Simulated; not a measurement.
The input, for the program:

```yaml
crystal:
  periodic: [false, false, false]
  atoms:
    - {symbol: Li, position_ang: [0.000000, 0.000000, 0.000000]}
    - {symbol: Li, position_ang: [0.000000, 0.000000, 3.521000]}
basis:
  gaussian: {orbitals: def2-SVP}
total_charge: -1
magnetization: {spin_polarized: false, initial_magnetization: 3}
correlation: {active_space: {ras: {orbitals: [0, 3, 13], electrons: 23, max_holes: 2, max_particles: 2}, fixed_orbitals: true}}
output: {forces: true}
```

```sh
$ dft run in.yaml --threads 1 --pin off --events-out ev --progress --plain --max-ram 2393MiB
```

Q: How does this run end?

A: Stopped by an error. The input was made wrong on purpose (electron count of the space is wrong), so the run isn't a sound calculation of what was asked.
```
259 factors; integrals over basis functions are off by at most 1.6e-4 eV
mean field evaluation 1: about -403.0414 eV, gradient 2.3e0 eV
mean field evaluation 2: about -403.1096 eV, gradient 2.2e0 eV
mean field evaluation 4: about -403.7219 eV, gradient 5.7e-1 eV
mean field evaluation 8: about -403.6941 eV, gradient 7.5e-3 eV
mean field evaluation 16: about -403.6941 eV, gradient 3.1e-6 eV
mean field evaluation 32: about -403.7232 eV, gradient 2.7e-1 eV
mean field -403.69410417 eV, -14.8354846946 hartree, gradient 3.1e-6 eV, S^2 3.750000; 7 other end points of the search recorded, 0 dependent functions left out
reference -403.69410417 eV, -14.8354846946 hartree; 5, 2 occupied and 13, 16 virtual orbitals, 259 factors
Error: 23 electrons in 16 orbitals form no window around the highest filled level of the reference
```

The run behind this (2 atoms in its input) lasted 0.12 s of wall time on one thread of Arm Neoverse V1. The host was shared with other jobs. The program was a development build.
